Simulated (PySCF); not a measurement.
Gas-phase reaction: t-C2H2Cl2 + 2 H2 ⇌ 2 CH3Cl

Method: PySCF energies (xtb for GFN2) plus ideal-gas RRHO corrections (1 bar). † marks an energy on the PBE0/def2-TZVP geometry and frequencies; other levels use their own. MP2 freezes the core. 6-31G* has spherical d functions here. All species are closed-shell singlets. B3LYP is the form with VWN-RPA correlation. MP2 isn't extrapolated to the basis-set limit.

| level | ΔH°(298 K), kJ |
|---|---|
| B3LYP/def2-TZVP† | -168 |
| GFN2-xTB | … |
| HF/6-31G* | -218 |
| HF/def2-TZVP† | -203 |
| M06-2X/def2-TZVP† | -167 |
| MP2/def2-SVP† | … |
| MP2/def2-TZVPP† | -166 |
| PBE/def2-TZVP† | -160 |
| PBE0/def2-TZVP | -183 |
| r2SCAN/def2-TZVP† | … |
| LDA/def2-TZVP† | … |

Complete the blanks.


- GFN2-xTB, ΔH°(298 K), kJ: -178
- MP2/def2-SVP†, ΔH°(298 K), kJ: -165
- r2SCAN/def2-TZVP†, ΔH°(298 K), kJ: -165
- LDA/def2-TZVP†, ΔH°(298 K), kJ: -176
